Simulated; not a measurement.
Correlation energies of `F[C@H]1O[C@@H]1Cl` by basis set

Z-matrix (Å, degrees):
```
C
O 1 1.388
C 1 1.448 2 59.5
F 1 1.343 2 115.3 3 110.9
H 1 1.086 2 117.2 3 -114.1
Cl 3 1.744 1 121.4 2 -104.5
H 3 1.084 1 121.0 2 103.1
```

Total charge 0; spin multiplicity 1. The geometry is a stationary point of PBE0-D4/def2-TZVP. Frozen core, restricted reference. CBS rows extrapolate triple and quadruple zeta; past MP2 they add the triple-zeta difference.

```csv
basis,HF (Eh),MP2 corr.
def2-SVP,-710.29858,-0.76459
def2-TZVPP,-710.76569,-0.99135
def2-QZVPP,-710.78953,-1.07457
```

**Question.** Estimate the CCSD correlation energy and the (T) correction in each basis where they were run (hartree).

**Answer.** 
| basis | CCSD corr. | (T) |
| --- | --- | --- |
| def2-SVP | -0.79370 | -0.02162 |
| def2-TZVPP | -1.01449 | -0.04158 |
| CBS(def2) | -1.15935 | as TZ |

Wall times of runs on this molecule (7 atoms): PBE0-D4/def2-SVP single point, 1.2 s; PBE0-D4/def2-TZVP vibrational analysis, 95 s. They ran on 2 threads of Intel Xeon Platinum 8375C. The hosts were shared, so the times are rough. The program was a development build.
